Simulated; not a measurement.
Input file for the program: R-PBE0/def2-TZVPPD on Si2H6 (SMILES [SiH3][SiH3]) with ghost functions, monomers drawn apart or pushed together. Files ending in .json are basis or fitting sets from the Basis Set Exchange.

Input:
```yaml
crystal:
  periodic: [false, false, false]
  atoms:
    - {symbol: Si, position_ang: [0.98789177, 0.61641789, 7.28641194]}
    - {symbol: Si, position_ang: [-1.19759388, -0.13325473, 6.89005393]}
    - {symbol: H, position_ang: [1.71619978, -0.36186633, 8.13092956]}
    - {symbol: H, position_ang: [0.95846095, 1.92016557, 7.99357236]}
    - {symbol: H, position_ang: [1.72758590, 0.78560956, 6.01339907]}
    - {symbol: H, position_ang: [-1.18074033, -1.44471578, 6.19894846]}
    - {symbol: H, position_ang: [-1.93793400, 0.83878614, 6.05063272]}
    - {symbol: H, position_ang: [-1.91632877, -0.28829845, 8.17877504]}
basis:
  gaussian:
    orbitals: def2-TZVPPD.json
    ghost_atoms:
      - {symbol: C, position_ang: [0.05535167, -0.12600641, 0.04638941]}
      - {symbol: H, position_ang: [-0.37250102, -1.04826816, 0.43674512]}
      - {symbol: H, position_ang: [-0.53475486, 0.72179821, 0.39153250]}
      - {symbol: H, position_ang: [1.07997198, -0.02251147, 0.39980190]}
      - {symbol: H, position_ang: [0.04670512, -0.15459481, -1.04226216]}
hamiltonian:
  xc: {name: PBE0}
scf: {lower_state_search: off}
```

Output:

```
WARN dft: RAYON_NUM_THREADS=1 ignored (pool sized by the plan → 1); use --threads N
Functional definition: PBE0
these checks for a lower state are left out or cut short: stability, starts, cluster_reference, orbital_swaps, neighbouring_geometries, increment
integrals: 0.22 GiB planned
1362 factors; their error is unknown
mean field: 1.70 GiB planned
mean field evaluation 1: about -15845.7982 eV, gradient 1.1e1 eV
mean field evaluation 2: about -15846.1670 eV, gradient 4.8e0 eV
mean field evaluation 4: about -15846.2342 eV, gradient 2.4e-1 eV
mean field evaluation 8: about -15846.2622 eV, gradient 3.1e-2 eV
mean field -15846.26220616 eV, -582.3393950943 hartree, gradient 1.9e-6 eV, S^2 0.000000; 0 other end points of the search recorded, 0 dependent functions left out
reference -15846.26224160 eV, -582.3393963965 hartree; 17, 17 occupied and 286, 286 virtual orbitals, 1362 factors
Total energy: -15846.26224160 eV, -582.3393963965 hartree
Checks for a lower state left out: stability, starts, cluster_reference, orbital_swaps, neighbouring_geometries, increment
```

Self-consistency was reached.

Cost: very roughly 6 core-seconds.
